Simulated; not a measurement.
**Volume per atom (Å³) in related cells**

A. FeS2 (Pa-3)
B. FeS2 (Pnnm)

Computed with an electronic-structure code (plane waves, PAW), the program's default PAW set. Each column's cells are at rest at that level. No structure search was made; lower ones may exist. No Hubbard U is applied.

| system | PBE |
|---|---|
| A | 13.15 |
| B | 13.57 |

With PBE the value of B exceeds that of A by 0.42 Å³.

The program is a first-principles code.
